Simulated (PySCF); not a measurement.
PySCF input:

```python
from pyscf import gto, scf, dft

mol = gto.M(
    atom='''
    C     0.00197616   -0.00690468    0.76306921
    C    -0.00197616    0.00690468   -0.76306921
    H     0.00893178    1.00657845    1.16924397
    H    -0.88080553   -0.51392193    1.15778982
    H     0.88088652   -0.52414704    1.15313496
    H    -0.00893178   -1.00657845   -1.16924397
    H    -0.88088652    0.52414704   -1.15313496
    H     0.88080553    0.51392193   -1.15778982
    ''',
    basis='def2-tzvpd',
    charge=0,
    spin=2,
    verbose=4,
)

mf = dft.UKS(mol, xc='m062x').density_fit(auxbasis='def2-universal-jkfit')
mf.grids.level = 4
mf.conv_tol = 1e-9
mf.max_cycle = 100
mf.max_memory = 1500
mf.kernel()
if not mf.converged:
    mf = mf.newton()
    mf.kernel(mf.make_rdm1())
for _ in range(2):
    mo, _, stable, _ = mf.stability(return_status=True)
    if stable:
        break
    mf.kernel(mf.make_rdm1(mo, mf.mo_occ))
mf.analyze()
```

Question: What final total energy does it print?

Answer: -79.46666 Eh (M06-2X/def2-TZVPD). This is triplet ethane at the geometry of the singlet ground state, an excited state. The unrestricted solution breaks the inversion symmetry of the nuclei (dipole of 0.88 D along z, roughly the C–C axis).
